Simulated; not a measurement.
# Relaxing Cd3Ga

The calculation used DFT PBE, scalar-relativistic, plane waves, PAW. Cutoff 420 eV, Γ-centred k mesh, Gaussian smearing, no spin polarisation in the final step.

Cd3Ga was placed on the A15 structure type (Pm-3n, No. 223), with Ga in place of Si, Cd in place of Cr, at a guessed volume.

```
Cd Ga
1.0
     5.55483    0.00000    0.00000
     0.00000    5.55483    0.00000
     0.00000    0.00000    5.55483
Cd Ga
6 2
Direct
  0.00000 0.50000 0.25000
  0.00000 0.50000 0.75000
  0.25000 0.00000 0.50000
  0.75000 0.00000 0.50000
  0.50000 0.75000 0.00000
  0.50000 0.25000 0.00000
  0.00000 0.00000 0.00000
  0.50000 0.50000 0.50000
```

Cell and atoms relax at zero pressure; the relaxation can't lower the symmetry of the start.

The zero of energy is the elements' standard structures at the same level; no fitted shifts are applied.

**Question.** Which crystal results?

**Answer.** It keeps Pm-3n (No. 223). The result has the A15 structure. Conventional cell: a = 5.669 Å. Cd is coordinated by 2 Cd at 2.83 Å, 4 Ga at 3.17 Å and 8 Cd at 3.47 Å; Ga has 12 Cd at 3.17 Å.

```
Cd Ga
1.0
     5.66942    0.00000    0.00000
     0.00000    5.66942    0.00000
     0.00000    0.00000    5.66942
Cd Ga
6 2
Direct
  0.00000 0.50000 0.25000
  0.00000 0.50000 0.75000
  0.25000 0.00000 0.50000
  0.75000 0.00000 0.50000
  0.50000 0.75000 0.00000
  0.50000 0.25000 0.00000
  0.00000 0.00000 0.00000
  0.50000 0.50000 0.50000
```

**Question.** What are its volume, energy, density and gap?

**Answer.** The volume per atom is 22.78 Å³. The density is 7.42 g/cm³, the energy over the elements is 0.08 eV/atom and the gap on the 8×8×8 mesh is 0 eV (a metal).

The final run used a 8×8×8 mesh on its 8-atom cell and 0.10 eV smearing. For metals, differences of a few meV/atom aren't resolved. Symmetry constrained the relaxation, so the result can be a saddle point.

Cost: 3 runs of about 4.8 core-minutes in all, on Arm Neoverse V1 (shared hosts).